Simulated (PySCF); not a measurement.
Gas-phase reaction: 3 (CH3)2SiF2 + 3 CF = 3 SiH4 + 3 CF3 + 2 C3H3 (propargyl)

Energies from PySCF (xtb for GFN2), thermal terms from the rigid-rotor harmonic-oscillator model, ideal gas at 1 bar. † marks an energy on the PBE0/def2-TZVP geometry and frequencies; other levels use their own. MP2 freezes the core. 6-31G* has spherical d functions here. Open shells (unrestricted): CF (multiplicity 2, electronic degeneracy 4), CF3 (multiplicity 2), C3H3 (propargyl) (multiplicity 2); the rest are closed-shell singlets. GFN2 has no spin-polarisation term. Spin-orbit splitting is ignored; it lowers the true energy and changes the entropy of CF. B3LYP is the form with VWN-RPA correlation. MP2 isn't extrapolated to the basis-set limit; its ΔH°(298 K) is 1262.5 kJ in def2-SVP and 1488.8 kJ in def2-TZVPP. The harmonic model lacks anharmonicity and excited electronic states, which grow with temperature; levels with a mode under 35 cm⁻¹ are left out. Internal rotation in (CH3)2SiF2 is treated as a harmonic vibration of one conformer, which makes the entropy rough. Warning, spin contamination: C3H3 (propargyl) (HF/6-31G*, HF/def2-TZVP†, MP2/def2-TZVPP†).

```tsv
level	ΔE electronic, kJ	ΔH°(298 K), kJ	ΔS°(298 K), J/K	ΔG°(1200 K), kJ
B3LYP/6-31G*	1321	1223	267	912
B3LYP/def2-TZVP†	1371	1278	261	978
GFN2-xTB	688	578	227	302
HF/6-31G*	1340	1239	267	930
HF/def2-TZVP†	1382	1289	261	989
M06-2X/def2-TZVP†	1491	1398	261	1098
MP2/def2-TZVPP†	1582	1489	261	1189
LDA/def2-TZVP†	1332	1239	261	939
ωB97X-V/def2-TZVP†	1473	1380	261	1080
```
ΔH° is lowest at GFN2-xTB and highest at MP2/def2-TZVPP†. No reference value is set beside these.
